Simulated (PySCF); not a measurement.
## Which proton of `C=NNC` (C2H6N2) is most acidic?

Parent: `C=NNC` (C2H6N2). Optimised structure (Å), atoms numbered from 1:
```
C     1.9421    0.1455    0.0788
N     0.8070   -0.4363    0.0705
N    -0.3126    0.2778    0.0151
C    -1.5230   -0.3710    0.4369
H     2.8423   -0.4742    0.0771
H     2.0562    1.2448    0.0755
H    -0.2365    1.2738    0.2319
H    -2.3889    0.2209    0.1055
H    -1.5792   -1.3604   -0.0378
H    -1.5945   -0.5133    1.5332
```

Energies: ωB97X-D3(BJ)/ma-def2-TZVP (PySCF, density fitting, integration grid level 2) on PBE0-D3(BJ)/def2-SVP structures. Thermal corrections: PBE0-D3(BJ)/def2-SVP frequencies, unscaled, ideal gas at 298.15 K and 1 bar, quasi-RRHO entropy.

| site | product | ΔH(acid) / kcal/mol | ΔG(acid) / kcal/mol | gas share |
| --- | --- | --- | --- | --- |
| N3 (amine nitrogen) | `C=N[N-]C` | 374.3 | 366.6 | > 99.9 % |
| C1 (imine carbon) | `[CH-]=NNC` | 399.3 | 391.7 | < 0.1 % |
| C4 (methyl carbon) | `C=NN[CH2-]` | 408.1 | 400.3 | < 0.1 % |

ΔH and ΔG refer to AH → A⁻ + H⁺ in the gas phase. Shares are Boltzmann weights among the listed products; an error of 10 kJ/mol changes a ratio about 56-fold. Sites whose products fell apart, merged with another or lost in a GFN2-xTB screen aren't listed.

Of the listed sites N3 (amine nitrogen) is favoured in the gas phase, 25.2 kcal/mol ahead of C1 in free energy.

Note: structures of the anions come from def2-SVP, which lacks diffuse functions; one E/Z form of each vinyl-type anion was tried, and another may lie lower.

Hardware: 1 thread of Intel Xeon @ 2.50GHz, shared with other jobs. Command: `OMP_NUM_THREADS=1 python redox_run.py task.json out`. Structures, frequencies and single points: 14 min.

Differences come from unrounded values, so a last digit can differ from that of the printed terms.
